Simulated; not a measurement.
The input, for the program:

```yaml
crystal:
  periodic: [false, false, false]
  atoms:
    - {symbol: P, position_ang: [0.157491, 0.000000, -0.500560]}
    - {symbol: Be, position_ang: [-0.532299, 0.000000, 1.420663]}
    - {symbol: H, position_ang: [-0.080268, 0.000000, 2.679674]}
basis:
  gaussian: {orbitals: aug-cc-pVDZ}
magnetization: {spin_polarized: true, initial_magnetization: 0}
correlation: {method: bccd_t, electrons: outside_noble_gas}
```

```sh
$ dft run in.yaml --threads 1 --pin off --events-out ev --progress --plain --max-ram 2393MiB
```

(1) Roughly how long does this take on 1 thread of AMD EPYC 7B13, shared host, and how much host memory?

```
573 factors; integrals over basis functions are off by at most 7.1e-4 eV
mean field evaluation 1: about -9682.6533 eV, gradient 6.4e0 eV
mean field evaluation 2: about -9682.7018 eV, gradient 6.6e0 eV
mean field evaluation 4: about -9683.3755 eV, gradient 4.7e-1 eV
mean field evaluation 8: about -9683.3828 eV, gradient 1.3e-1 eV
mean field evaluation 16: about -9683.6038 eV, gradient 1.4e0 eV
mean field evaluation 32: about -9684.6818 eV, gradient 2.8e-10 eV
mean field evaluation 64: about -9683.3848 eV, gradient 6.6e-5 eV
mean field evaluation 96: about -9683.2523 eV, gradient 4.6e-4 eV
mean field evaluation 128: about -9683.2886 eV, gradient 6.6e0 eV
mean field evaluation 160: about -9684.6813 eV, gradient 8.9e-3 eV
...
mean field -9684.68175962 eV, -355.9054901531 hartree, gradient 5.7e-10 eV, S^2 1.025626; 21 other end points of the search recorded, 0 dependent functions left out
determinant -9684.68175962 eV, -355.9054901531 hartree, with singles and doubles -9688.77745512 eV, -356.0560041866 hartree
determinant -9684.68128129 eV, -355.9054725746 hartree, with singles and doubles -9688.77703684 eV, -356.0559888150 hartree
determinant -9683.65385955 eV, -355.8677155221 hartree, with singles and doubles -9687.91684787 eV, -356.0243774535 hartree
determinant -9683.06280044 eV, -355.8459945005 hartree, with singles and doubles -9687.25741461 eV, -356.0001437279 hartree
determinant -9682.99768233 eV, -355.8436014539 hartree, with singles and doubles -9687.18023432 eV, -355.9973074045 hartree
determinant -9684.68175962 eV, -355.9054901531 hartree, with singles and doubles -9688.77885453 eV, -356.0560556139 hartree
determinant -9684.68128129 eV, -355.9054725746 hartree, with singles and doubles -9688.77821391 eV, -356.0560320714 hartree
6 core orbitals not correlated: weight in the atoms' cores, before any rotation towards them, 1.000 or more for the frozen orbitals, at most 0.000 for the correlated occupied ones
reference -9684.68175962 eV, -355.9054901531 hartree; 4, 4 occupied and 49, 49 virtual orbitals, 573 factors
second order -3.16221137 eV of doubles, -0.00000000 eV of singles
cycle   1  -4.09455157 eV  change    2.5e-3 eV  update   4.1e-3
cycle   2  -4.09424329 eV  change    3.1e-4 eV  update   1.3e-3
cycle   3  -4.09493655 eV  change   -6.9e-4 eV  update   1.1e-3
cycle   4  -4.09613524 eV  change   -1.2e-3 eV  update   8.0e-4
cycle   5  -4.09786983 eV  change   -1.7e-3 eV  update   5.6e-4
cycle   6  -4.09838857 eV  change   -5.2e-4 eV  update   2.5e-4
cycle   7  -4.09855009 eV  change   -1.6e-4 eV  update   1.0e-4
cycle   8  -4.09859651 eV  change   -4.6e-5 eV  update   4.2e-5
cycle   9  -4.09860945 eV  change   -1.3e-5 eV  update   1.7e-5
cycle  10  -4.09861197 eV  change   -2.5e-6 eV  update   6.3e-6
perturbative correction -0.19160084 eV, -0.0070412011 hartree
WARN: the results are in doubt because among natural orbitals full CI differs from the method by +0.996 eV
Total energy: -9688.97197244 eV, -356.0631525660 hartree
In doubt: among natural orbitals full CI differs from the method by +0.996 eV
```

## Answers

(1) 15 s wall and 0.24 GiB.
